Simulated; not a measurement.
We consider cuprite Ag2O, described by r²SCAN (PAW).

Settings: plane-wave cutoff 560 eV, 8×8×8 k mesh, Fermi–Dirac smearing 0.01 eV, no spin polarisation, scalar-relativistic PAW data made under PBE.

On both sides of the equilibrium volume: at 17.580 Å³/atom the pressure is 1.75 GPa and the direct gap at Γ 0.270 eV; at 18.298 Å³/atom they are -1.57 GPa and 0.213 eV. The fitted bulk modulus is 82.7 GPa.

Problem. Work out the volume deformation potential of this gap and its pressure coefficient, in two ways.

Solution. a_V = dE_g/d ln V = (0.213 − 0.270)/ln(18.298/17.580) = -1.42 eV. Since dP = −B d ln V, dE_g/dP = −a_V/B = 17 meV/GPa. Straight from the pressures: (0.270 − 0.213)/(1.75 − (-1.57)) = 17 meV/GPa. At this level and over this range the gap at Γ widens under pressure.

Spin–orbit coupling is not included; it can close a gap this small.
